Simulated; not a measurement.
Relaxation of the cluster C₄⁺ with UKS r2SCAN-D4/def2-TZVP.

```sh
$ dft run in.yaml --threads 4 --pin off --events-out ev --progress --plain --max-ram 3916MiB
```

```yaml
crystal:
  periodic: [false, false, false]
  atoms:
    - {symbol: C, position_ang: [1.135843, -0.033439, -0.069593]}
    - {symbol: C, position_ang: [-1.193898, 0.035426, -0.037022]}
    - {symbol: C, position_ang: [0.005033, -0.811741, 0.051254]}
    - {symbol: C, position_ang: [0.053022, 0.809754, 0.055371]}
basis:
  gaussian: {orbitals: def2-TZVP}
total_charge: 1
magnetization: {spin_polarized: true, initial_magnetization: 3}
hamiltonian: {xc: r2scan, dispersion: d4}
scf: {lower_state_search: "off"}
output: {orbitals: {seedname: orbitals}}
relax: {f_tol: 0.02, max_steps: 100}
```

Run time 7 s (4 threads of Arm Neoverse V1 on a shared host).

Positions (Å) and forces (eV/Å) at steps 1, 2, 3, 4, 5, 6 of 6:

```xyz
4
step=1 energy=-4126.1470 eV
C     1.136   -0.033   -0.070   -0.054    0.000    0.769
C    -1.194    0.035   -0.037    3.790   -0.115    0.970
C     0.005   -0.812    0.051   -1.797    2.448   -0.864
C     0.053    0.810    0.055   -1.939   -2.333   -0.876
4
step=2 energy=-4125.9907 eV rejected
C     1.154   -0.034    0.093   -1.488    0.048   -1.643
C    -1.181    0.035    0.113    3.158   -0.089   -1.898
C    -0.011   -0.803   -0.105   -0.760    2.539    1.777
C     0.037    0.803   -0.101   -0.910   -2.499    1.764
4
step=3 energy=-4126.4572 eV
C     1.156   -0.034   -0.010   -1.144    0.034    0.004
C    -1.155    0.034    0.010    1.102   -0.033   -0.016
C    -0.024   -0.793   -0.002    0.069    1.614    0.010
C     0.023    0.793    0.002   -0.027   -1.615    0.002
4
step=4 energy=-4126.5026 eV
C     1.166   -0.034   -0.009   -0.838    0.025    0.001
C    -1.165    0.034    0.010    0.823   -0.024   -0.013
C    -0.023   -0.758   -0.002    0.013    0.183    0.006
C     0.022    0.758    0.002    0.002   -0.184    0.005
4
step=5 energy=-4126.5127 eV
C     1.155   -0.034   -0.009   -0.217    0.006    0.002
C    -1.155    0.034    0.009    0.212   -0.006   -0.002
C    -0.023   -0.761   -0.002    0.005    0.058    0.000
C     0.022    0.761    0.002    0.001   -0.058    0.000
4
step=6 energy=-4126.5134 eV
C     1.152   -0.034   -0.009   -0.001    0.000    0.000
C    -1.152    0.034    0.009    0.000    0.000    0.000
C    -0.023   -0.762   -0.002    0.000    0.000    0.000
C     0.023    0.762    0.002    0.000    0.000    0.000
```

The structure comes from a short search, and lower isomers may exist.
